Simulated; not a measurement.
Input (RI-MP2/cc-pVQZ): A basis named .json is the Basis Set Exchange file of that set.

Input:
```yaml
crystal:
  periodic: [false, false, false]
  atoms:
    - {symbol: C, position_ang: [-0.69272317, 0.11838624, -0.00471318]}
    - {symbol: N, position_ang: [0.69817852, -0.11549684, -0.01936428]}
    - {symbol: H, position_ang: [-1.22204869, -0.63877871, -0.58426364]}
    - {symbol: H, position_ang: [-0.91948182, 1.14289724, -0.30190122]}
    - {symbol: H, position_ang: [-1.04052385, 0.01034810, 1.04968316]}
    - {symbol: H, position_ang: [1.08188890, -1.05423543, -0.13393290]}
    - {symbol: H, position_ang: [1.36925485, 0.63792927, 0.13424367]}
basis:
  gaussian:
    orbitals: cc-pVQZ
    fitting: {mean_field: def2-universal-jkfit, correlation: cc-pVQZ-RIFIT.json}
total_charge: 1
magnetization: {spin_polarized: true, initial_magnetization: 1}
correlation: {method: mp2, electrons: outside_noble_gas}
```

Output:

```
WARN dft: RAYON_NUM_THREADS=1 ignored (pool sized by the plan → 1); use --threads N
Functional definition: HF
integrals: 0.21 GiB planned
242 factors; integrals over basis functions are off by at most 4.2e0 eV
mean field: 0.56 GiB planned
mean field evaluation 1: about -2580.3216 eV, gradient 2.9e1 eV
mean field evaluation 2: about -2583.4711 eV, gradient 1.4e1 eV
mean field evaluation 4: about -2584.4299 eV, gradient 1.6e0 eV
mean field evaluation 8: about -2584.4887 eV, gradient 1.6e-6 eV
mean field -2584.48868552 eV, -94.9782073636 hartree, gradient 1.6e-6 eV, S^2 0.765231; 1 other end points of the search recorded, 0 dependent functions left out
2 core orbitals not correlated
539 factors; their error is unknown
reference -2584.48868552 eV, -94.9782073636 hartree; 7, 6 occupied and 251, 252 virtual orbitals, 539 factors
second order -10.19068438 eV of doubles, -0.00000000 eV of singles
Total energy: -2594.67936990 eV, -95.3527081069 hartree
```
